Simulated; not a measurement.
Program: an electronic-structure code.

Input file:

```yaml
crystal:
  periodic: [false, false, false]
  atoms:
    - { symbol: O, position_ang: [-0.777615, 0.592213, -0.417239] }
    - { symbol: Al, position_ang: [-0.286005, -0.65228, 0.636789] }
    - { symbol: F, position_ang: [1.319924, -1.104822, 0.756361] }
    - { symbol: H, position_ang: [-0.200905, 1.104589, -0.996311] }
magnetization:
  spin_polarized: true
  initial_magnetization: 1
basis:
  gaussian: { orbitals: def2-SVP }
hamiltonian:
  xc: b3lyp
  dispersion: d4
neb:
  order_check: false
  images: 7
  f_tol: 0.5
  max_iterations: 8
  final_atoms:
    - { symbol: O, position_ang: [-1.63859896, -0.06060841, 0.34382722] }
    - { symbol: Al, position_ang: [0.06213313, 0.00701403, -0.03442125] }
    - { symbol: F, position_ang: [1.06275956, -1.05398548, 0.75704633] }
    - { symbol: H, position_ang: [0.56910527, 1.04727985, -1.0868523] }
  initial_path: idpp
  relax_end_points: true
```

Run as:

```bash
$ dft run input.yaml --threads 1 --pin off --max-ram 2048MiB --backend cpu --events-out ev --progress --plain --runs-dir out
```

Question: What happens when this is run?

Answer: The input was rejected before any iteration.

```
Error: invalid value for `basis.gaussian`: such a run doesn't read neb.relax_end_points; remove what it names
```

Run time: the B3LYP-D4/def2-SVP path search behind this (4 atoms in its input) lasted 0.03 s of wall time on one thread of AMD EPYC 7B13 (Zen 3). The host was shared, and the program was a development build.
